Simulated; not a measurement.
Input file for the program: R-PBE0/def2-TZVPP on C2H7N (SMILES CNC), a point of a torsion scan.

Input:
```yaml
crystal:
  periodic: [false, false, false]
  atoms:
    - {symbol: C, position_ang: [1.25373711, 0.13564980, 0.03990986]}
    - {symbol: N, position_ang: [-0.06542066, -0.01711172, -0.54135845]}
    - {symbol: C, position_ang: [-0.74453048, -1.20469169, -0.06644965]}
    - {symbol: H, position_ang: [1.83774620, -0.79771879, 0.04354588]}
    - {symbol: H, position_ang: [1.13771451, 0.45501325, 1.07765958]}
    - {symbol: H, position_ang: [1.80428267, 0.90301282, -0.49873675]}
    - {symbol: H, position_ang: [0.01653037, -0.06707601, -1.55348487]}
    - {symbol: H, position_ang: [-0.18329113, -2.13425940, -0.25083833]}
    - {symbol: H, position_ang: [-1.71570454, -1.27823166, -0.55239276]}
    - {symbol: H, position_ang: [-0.89979067, -1.10944455, 1.00888687]}
basis:
  gaussian:
    orbitals: def2-TZVPP
hamiltonian:
  xc: {name: PBE0}
scf: {lower_state_search: off}
```

Q: Give the final energy of this run.

A: -135.0491 hartree.
